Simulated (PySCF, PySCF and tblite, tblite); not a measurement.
**C4H6O: conformers and averaged spectra**

Which conformers does C4H6O (`C#COCC`) populate, and what do their averaged NMR parameters look like?

Programs: PySCF 2.14.0 with density-fitted response routines of our own, and tblite 0.8.0. All values are computed, except where a source is named. Atoms count from 0 throughout.

## Step 1: The starting structure

11 atoms, charge 0, multiplicity 1; geometry from: MMFF94s geometry.

Bonds of the start (Å): C0–C1 1.22, C0–H5 1.05, C1–O2 1.31, C3–C4 1.53, C3–H6 1.10, C3–H7 1.08, C4–H10 1.09, C4–H8 1.10, C4–H9 1.09, O2–C3 1.43.

## Step 2: GFN2-xTB relaxation, conformer 1

Job settings and geometry (Å):

```
{"job": {"xc": "GFN2-xTB", "basis": "xTB", "kind": "relax"}, "charge": 0, "multiplicity": 1}
C      2.611100     0.208600    -0.180200
C      1.510700     0.316900    -0.687700
O      0.325400     0.418200    -1.243000
C     -0.714300     0.606100    -0.284300
C     -1.252500    -0.748300     0.189200
H      3.564500     0.120600     0.254200
H     -0.371300     1.203700     0.572900
H     -1.513400     1.164400    -0.756800
H     -1.586700    -1.340200    -0.674100
H     -2.092100    -0.615200     0.878300
H     -0.475900    -1.332100     0.681800
```

Launch:

```sh
> OMP_NUM_THREADS=1 python ens_run.py task.json out
```

The driver reads the study from task.json and runs its stages one after another.

The program printed:

```text
step      E/eV     max force
  0    -424.63188    1.883
  1    -424.58688    4.717
  2    -424.67183    0.346
  3    -424.67747    0.235
  4    -424.68293    0.160
  5    -424.68496    0.151
  6    -424.68735    0.120
  7    -424.68814    0.094
  8    -424.68875    0.072
  9    -424.68916    0.067
 10    -424.68958    0.075
 11    -424.68999    0.066
 12    -424.69046    0.073
 13    -424.69093    0.061
 14    -424.69135    0.062
 15    -424.69171    0.062
 16    -424.69208    0.055
 17    -424.69253    0.053
 18    -424.69313    0.071
 19    -424.69380    0.076
 20    -424.69435    0.066
 21    -424.69469    0.057
 22    -424.69495    0.052
 23    -424.69529    0.059
 24    -424.69565    0.061
 25    -424.69592    0.047
 26    -424.69610    0.035
 27    -424.69610    0.035
 28    -424.69618    0.029
 29    -424.69626    0.228
 30    -424.69654    0.079
 31    -424.69662    0.039
 32    -424.69678    0.044
 33    -424.69709    0.103
 34    -424.69740    0.110
 35    -424.69776    0.074
 36    -424.69810    0.043
 37    -424.69840    0.059
 38    -424.69868    0.071
 39    -424.69900    0.061
 40    -424.69932    0.052
 41    -424.69961    0.048
 42    -424.69986    0.047
 43    -424.70011    0.054
 44    -424.70035    0.043
 45    -424.70056    0.042
 46    -424.70074    0.038
 47    -424.70090    0.040
 48    -424.70107    0.042
 49    -424.70127    0.046
 50    -424.70152    0.052
 51    -424.70183    0.062
 52    -424.70222    0.081
 53    -424.70271    0.076
 54    -424.70323    0.071
 55    -424.70373    0.070
 56    -424.70417    0.048
 57    -424.70459    0.055
 58    -424.70499    0.053
 59    -424.70529    0.044
 60    -424.70546    0.032
 61    -424.70556    0.030
 62    -424.70565    0.032
 63    -424.70577    0.031
 64    -424.70588    0.026
 65    -424.70595    0.017
 66    -424.70599    0.025
 67    -424.70602    0.014
 68    -424.70605    0.011
 69    -424.70607    0.013
 70    -424.70608    0.008
 71    -424.70608    0.006
 72    -424.70608    0.006
 73    -424.70609    0.010
 74    -424.70609    0.009
 75    -424.70609    0.004
```

The energy fell by 0.074 eV, and the atoms moved 0.21 Å (root mean square).

GFN2-xTB relaxation, conformer 2:

Job settings and geometry (Å):

```
{"job": {"xc": "GFN2-xTB", "basis": "xTB", "kind": "relax"}, "charge": 0, "multiplicity": 1}
C      2.922900     0.095700     0.113000
C      1.761800     0.407800    -0.070100
O      0.507300     0.752100    -0.255300
C     -0.382600    -0.301200     0.085300
C     -1.808300     0.147500    -0.144900
H      3.929400    -0.165900     0.263400
H     -0.169200    -1.189900    -0.523700
H     -0.251300    -0.561900     1.157100
H     -1.943100     0.420400    -1.201900
H     -2.038400     1.038800     0.447400
H     -2.523100    -0.640700     0.103800
```

The program printed:

```text
step      E/eV     max force
  0    -424.61134    1.877
  1    -424.56880    4.654
  2    -424.64916    0.332
  3    -424.65232    0.146
  4    -424.65424    0.094
  5    -424.65522    0.103
  6    -424.65653    0.088
  7    -424.65712    0.059
  8    -424.65759    0.057
  9    -424.65795    0.055
 10    -424.65834    0.082
 11    -424.65868    0.074
 12    -424.65896    0.044
 13    -424.65925    0.041
 14    -424.65962    0.057
 15    -424.66005    0.061
 16    -424.66047    0.053
 17    -424.66085    0.052
 18    -424.66120    0.058
 19    -424.66155    0.059
 20    -424.66187    0.052
 21    -424.66213    0.043
 22    -424.66235    0.041
 23    -424.66254    0.043
 24    -424.66268    0.038
 25    -424.66268    0.038
 26    -424.66273    0.025
 27    -424.66280    0.018
 28    -424.66282    0.035
 29    -424.66287    0.030
 30    -424.66291    0.019
 31    -424.66294    0.016
 32    -424.66295    0.014
 33    -424.66298    0.009
 34    -424.66299    0.008
 35    -424.66300    0.007
 36    -424.66300    0.007
 37    -424.66301    0.007
 38    -424.66301    0.005
 39    -424.66301    0.003
```

Relaxing gained 0.052 eV and moved the atoms by 0.06 Å on average (rms).

## Step 3: DFT optimisation, start 1: PBE0-D3(BJ)/def2-SVP

Job settings and geometry (Å):

```
{"job": {"kind": "geom", "xc": "PBE0", "basis": "def2-SVP", "d3": "d3bj", "grid": 1, "maxiter": 40}, "charge": 0, "multiplicity": 1}
C      2.519055     0.060743    -0.163217
C      1.466279     0.352214    -0.654651
O      0.319680     0.676062    -1.176802
C     -0.790969     0.666723    -0.288266
C     -1.132792    -0.736917     0.194242
H      3.467461    -0.185261     0.202249
H     -0.584971     1.321416     0.569105
H     -1.614055     1.088575    -0.870733
H     -1.360271    -1.381218    -0.651877
H     -1.995289    -0.700491     0.853771
H     -0.288703    -1.159174     0.736294
```

The program printed:

```text
step      E/eV     max force
  0     -6278.28604   1.8739
  1     -6278.32844   0.3478
  2     -6278.32982   0.2541
  3     -6278.33275   0.0848
  4     -6278.33283   0.0081
```

It took 17 s on 1 thread of Intel Xeon Platinum 8559C, shared host; peak memory 0.39 GiB.

Relaxing gained 0.047 eV and moved the atoms by 0.04 Å on average (rms).

## Step 4: DFT optimisation, start 2: PBE0-D3(BJ)/def2-SVP

Job settings and geometry (Å):

```
{"job": {"kind": "geom", "xc": "PBE0", "basis": "def2-SVP", "d3": "d3bj", "grid": 1, "maxiter": 40}, "charge": 0, "multiplicity": 1}
C      2.922992     0.109140     0.107242
C      1.771586     0.394435    -0.058659
O      0.516592     0.684356    -0.231687
C     -0.406534    -0.346368     0.106638
C     -1.646549    -0.163493    -0.751173
H      3.946305    -0.069598     0.226658
H      0.052672    -1.327288    -0.077772
H     -0.658542    -0.279550     1.173941
H     -1.384294    -0.226898    -1.804141
H     -2.090269     0.810714    -0.562631
H     -2.372592    -0.936969    -0.517518
```

The program printed:

```text
step      E/eV     max force
  0     -6278.25980   1.8200
  1     -6278.31249   0.3159
  2     -6278.29763   1.4375
  3     -6278.30965   0.5933
  4     -6278.32092   0.1378
  5     -6278.32375   0.0810
  6     -6278.32540   0.3825
  7     -6278.32710   0.1357
  8     -6278.32827   0.1549
  9     -6278.32954   0.2294
 10     -6278.33011   0.1008
 11     -6278.33019   0.0651
 12     -6278.33019   0.0965
 13     -6278.33015   0.0639
 14     -6278.33019   0.0210
```

Wall time 48 s (1 thread of Intel Xeon Platinum 8559C, shared host); peak memory 0.39 GiB.

Relaxing gained 0.070 eV and moved the atoms by 0.27 Å on average (rms).

## Step 5: Shieldings, conformer 1: PBE0/pcSseg-1 in chloroform

Job settings and geometry (Å):

```
{"job": {"xc": "PBE0", "basis": "pcSseg-1", "solvent": "chloroform", "kind": "nmr", "pop": true}, "charge": 0, "multiplicity": 1}
C      2.559160     0.086384    -0.187649
C      1.473702     0.351805    -0.655466
O      0.327803     0.641831    -1.176357
C     -0.795229     0.650118    -0.279079
C     -1.158064    -0.737043     0.189608
H      3.527147    -0.142443     0.212763
H     -0.560361     1.315561     0.568678
H     -1.606018     1.106917    -0.862789
H     -1.405522    -1.386711    -0.662777
H     -2.031685    -0.690485     0.856891
H     -0.325508    -1.193262     0.746292
```

The program printed:

```text
coarse grid: 9152 points
cycle   1  E = -230.7767150449  dE =  6.115e-01  |g| = 4.832e-01  |ddm| = 2.917e+00
cycle   2  E = -230.7668750799  dE =  9.840e-03  |g| = 5.324e-01  |ddm| = 7.387e-01
cycle   3  E = -230.8223099974  dE = -5.543e-02  |g| = 1.082e-01  |ddm| = 4.040e-01
cycle   4  E = -230.8247808300  dE = -2.471e-03  |g| = 4.119e-02  |ddm| = 9.809e-02
cycle   5  E = -230.8251262443  dE = -3.454e-04  |g| = 1.353e-02  |ddm| = 3.349e-02
cycle   6  E = -230.8251619402  dE = -3.570e-05  |g| = 3.177e-03  |ddm| = 1.081e-02
cycle   7  E = -230.8251640362  dE = -2.096e-06  |g| = 6.644e-04  |ddm| = 2.621e-03
final grid: 88272 points
cycle   8  E = -230.8671573028  dE = -1.665e-05  |g| = 9.960e-03  |ddm| = 1.851e-02
cycle   9  E = -230.8671364501  dE =  2.085e-05  |g| = 1.471e-02  |ddm| = 1.481e-02
cycle  10  E = -230.8671757170  dE = -3.927e-05  |g| = 1.759e-03  |ddm| = 9.693e-03
cycle  11  E = -230.8671764374  dE = -7.204e-07  |g| = 3.513e-04  |ddm| = 1.451e-03
cycle  12  E = -230.8671764620  dE = -2.459e-08  |g| = 1.342e-04  |ddm| = 2.964e-04
cycle  13  E = -230.8671764660  dE = -4.087e-09  |g| = 2.336e-05  |ddm| = 1.020e-04
cycle  14  E = -230.8671764662  dE = -1.181e-10  |g| = 6.799e-06  |ddm| = 2.555e-05
converged SCF energy = -230.8671764662

GIAO shielding tensors (ppm)
atom      isotropic    diamagn.    paramagn.     s11        s22        s33       span
  0 C      155.017     262.277    -107.260     85.146    113.125    266.781    181.635
  1 C       91.545     261.108    -169.563    -12.547     -2.298    289.480    302.027
  2 O      275.558     397.107    -121.549    234.716    254.320    337.638    102.922
  3 C      110.885     245.474    -134.589     75.530     88.466    168.660     93.130
  4 C      170.121     249.580     -79.460    153.081    173.432    183.850     30.768
  5 H       29.624      32.319      -2.694     24.183     24.289     40.401     16.218
  6 H       27.398      29.921      -2.523     22.723     27.652     31.819      9.095
  7 H       27.310      28.636      -1.325     22.525     26.881     32.526     10.001
  8 H       29.935      29.295       0.641     26.377     27.569     35.861      9.485
  9 H       30.183      28.672       1.511     26.297     27.045     37.205     10.908
 10 H       29.395      30.907      -1.512     25.015     29.419     33.751      8.736
```

Wall time 8.2 s (1 thread of Intel Xeon Platinum 8559C, shared host); peak memory 0.59 GiB.

Key values: HOMO -7.12 eV, LUMO 1.37 eV; dipole 2.66 D.

## Step 6: Single-point energy, conformer 1: CAM-B3LYP/def2-TZVP in chloroform

Changed since step 5:

```diff
@@ -1,2 +1,2 @@
-{"job": {"xc": "PBE0", "basis": "pcSseg-1", "solvent": "chloroform", "kind": "nmr", "pop": true}, "charge": 0, "multiplicity": 1}
+{"job": {"xc": "CAM-B3LYP", "basis": "def2-TZVP", "solvent": "chloroform", "kind": "sp"}, "charge": 0, "multiplicity": 1}
 C      2.559160     0.086384    -0.187649
```

The program printed:

```text
coarse grid: 9152 points
cycle   1  E = -231.0960656119  dE =  6.803e-01  |g| = 5.049e-01  |ddm| = 2.833e+00
cycle   2  E = -231.1028522683  dE = -6.787e-03  |g| = 4.951e-01  |ddm| = 1.267e+00
cycle   3  E = -231.1448055405  dE = -4.195e-02  |g| = 7.036e-02  |ddm| = 5.871e-01
cycle   4  E = -231.1456952198  dE = -8.897e-04  |g| = 2.318e-02  |ddm| = 8.240e-02
cycle   5  E = -231.1458124680  dE = -1.172e-04  |g| = 6.674e-03  |ddm| = 3.317e-02
cycle   6  E = -231.1458201671  dE = -7.699e-06  |g| = 3.296e-03  |ddm| = 7.859e-03
cycle   7  E = -231.1458225530  dE = -2.386e-06  |g| = 6.173e-04  |ddm| = 4.711e-03
final grid: 88272 points
cycle   8  E = -231.1430139680  dE = -3.148e-05  |g| = 3.757e-03  |ddm| = 4.257e-02
cycle   9  E = -231.1430137916  dE =  1.765e-07  |g| = 3.965e-03  |ddm| = 5.063e-03
cycle  10  E = -231.1430168198  dE = -3.028e-06  |g| = 7.389e-04  |ddm| = 3.661e-03
cycle  11  E = -231.1430169153  dE = -9.548e-08  |g| = 2.307e-04  |ddm| = 1.047e-03
cycle  12  E = -231.1430169276  dE = -1.231e-08  |g| = 6.085e-05  |ddm| = 3.054e-04
cycle  13  E = -231.1430169285  dE = -8.532e-10  |g| = 1.997e-05  |ddm| = 7.379e-05
converged SCF energy = -231.1430169285
```

It took 9.5 s on 1 thread of Intel Xeon Platinum 8559C, shared host; peak memory 0.86 GiB.

This run: HOMO -8.44 eV, LUMO 2.09 eV; dipole 2.57 D.

## Step 7: Shieldings, conformer 2: PBE0/pcSseg-1 in chloroform

Job settings and geometry (Å):

```
{"job": {"xc": "PBE0", "basis": "pcSseg-1", "solvent": "chloroform", "kind": "nmr", "pop": false}, "charge": 0, "multiplicity": 1}
C      2.945528     0.219729     0.253733
C      1.807394     0.330115    -0.144996
O      0.600699     0.465774    -0.583096
C     -0.374382    -0.445662    -0.054921
C     -1.701689    -0.122791    -0.685453
H      3.957422     0.135007     0.599084
H     -0.051743    -1.475780    -0.281854
H     -0.403324    -0.331850     1.041722
H     -1.654800    -0.241777    -1.777760
H     -1.996166     0.913174    -0.461068
H     -2.477572    -0.797459    -0.294493
```

The program printed:

```text
coarse grid: 9152 points
cycle   1  E = -230.7768869473  dE =  6.161e-01  |g| = 4.849e-01  |ddm| = 2.924e+00
cycle   2  E = -230.7646461887  dE =  1.224e-02  |g| = 5.444e-01  |ddm| = 7.883e-01
cycle   3  E = -230.8228781983  dE = -5.823e-02  |g| = 1.071e-01  |ddm| = 4.449e-01
cycle   4  E = -230.8253025625  dE = -2.424e-03  |g| = 4.033e-02  |ddm| = 9.823e-02
cycle   5  E = -230.8256307624  dE = -3.282e-04  |g| = 1.414e-02  |ddm| = 3.472e-02
cycle   6  E = -230.8256706712  dE = -3.991e-05  |g| = 2.819e-03  |ddm| = 1.146e-02
cycle   7  E = -230.8256723016  dE = -1.630e-06  |g| = 6.913e-04  |ddm| = 2.329e-03
final grid: 88272 points
cycle   8  E = -230.8674674535  dE = -1.685e-05  |g| = 9.895e-03  |ddm| = 1.974e-02
cycle   9  E = -230.8674481912  dE =  1.926e-05  |g| = 1.441e-02  |ddm| = 1.542e-02
cycle  10  E = -230.8674855337  dE = -3.734e-05  |g| = 1.824e-03  |ddm| = 1.004e-02
cycle  11  E = -230.8674863175  dE = -7.837e-07  |g| = 3.420e-04  |ddm| = 1.528e-03
cycle  12  E = -230.8674863411  dE = -2.359e-08  |g| = 1.298e-04  |ddm| = 3.005e-04
cycle  13  E = -230.8674863448  dE = -3.761e-09  |g| = 2.492e-05  |ddm| = 1.019e-04
cycle  14  E = -230.8674863450  dE = -1.387e-10  |g| = 6.660e-06  |ddm| = 2.618e-05
converged SCF energy = -230.8674863450

GIAO shielding tensors (ppm)
atom      isotropic    diamagn.    paramagn.     s11        s22        s33       span
  0 C      157.148     261.171    -104.024     90.762    113.905    266.778    176.016
  1 C       90.445     259.998    -169.553    -12.050     -8.032    291.417    303.467
  2 O      279.486     399.273    -119.787    223.759    232.135    382.564    158.805
  3 C      109.443     246.702    -137.259     67.290     93.314    167.725    100.435
  4 C      168.335     246.800     -78.465    152.704    168.294    184.006     31.302
  5 H       29.625      31.931      -2.306     24.142     24.374     40.359     16.217
  6 H       27.290      29.859      -2.569     23.292     27.572     31.006      7.714
  7 H       27.295      30.540      -3.245     23.280     27.585     31.020      7.740
  8 H       29.848      28.164       1.684     25.965     28.089     35.491      9.525
  9 H       29.851      28.671       1.180     25.968     28.115     35.469      9.501
 10 H       30.116      27.488       2.629     26.314     27.058     36.977     10.663
```

It took 7.5 s on 1 thread of Intel Xeon Platinum 8559C, shared host; peak memory 0.59 GiB.

This run: HOMO -7.13 eV, LUMO 1.44 eV; dipole 2.62 D.

## Step 8: Single-point energy, conformer 2: CAM-B3LYP/def2-TZVP in chloroform

Changed since step 7:

```diff
@@ -1,2 +1,2 @@
-{"job": {"xc": "PBE0", "basis": "pcSseg-1", "solvent": "chloroform", "kind": "nmr", "pop": false}, "charge": 0, "multiplicity": 1}
+{"job": {"xc": "CAM-B3LYP", "basis": "def2-TZVP", "solvent": "chloroform", "kind": "sp"}, "charge": 0, "multiplicity": 1}
 C      2.945528     0.219729     0.253733
```

The program printed:

```text
coarse grid: 9152 points
cycle   1  E = -231.0967495886  dE =  6.846e-01  |g| = 5.057e-01  |ddm| = 2.804e+00
cycle   2  E = -231.1024439448  dE = -5.694e-03  |g| = 5.016e-01  |ddm| = 1.473e+00
cycle   3  E = -231.1457520944  dE = -4.331e-02  |g| = 6.894e-02  |ddm| = 7.213e-01
cycle   4  E = -231.1466081048  dE = -8.560e-04  |g| = 2.233e-02  |ddm| = 7.364e-02
cycle   5  E = -231.1467174586  dE = -1.094e-04  |g| = 6.138e-03  |ddm| = 3.646e-02
cycle   6  E = -231.1467239978  dE = -6.539e-06  |g| = 3.053e-03  |ddm| = 6.747e-03
final grid: 88272 points
cycle   7  E = -231.1437639129  dE = -3.005e-05  |g| = 4.495e-03  |ddm| = 4.432e-02
cycle   8  E = -231.1437603156  dE =  3.597e-06  |g| = 6.043e-03  |ddm| = 1.332e-02
cycle   9  E = -231.1437684808  dE = -8.165e-06  |g| = 7.174e-04  |ddm| = 6.920e-03
cycle  10  E = -231.1437685835  dE = -1.027e-07  |g| = 2.060e-04  |ddm| = 6.204e-04
cycle  11  E = -231.1437685937  dE = -1.018e-08  |g| = 4.701e-05  |ddm| = 2.152e-04
cycle  12  E = -231.1437685943  dE = -6.034e-10  |g| = 1.977e-05  |ddm| = 8.801e-05
converged SCF energy = -231.1437685943
```

It took 7.9 s on 1 thread of Intel Xeon Platinum 8559C, shared host; peak memory 0.84 GiB.

In short: HOMO -8.46 eV, LUMO 2.08 eV; dipole 2.53 D.

[end of part 1 of 3]
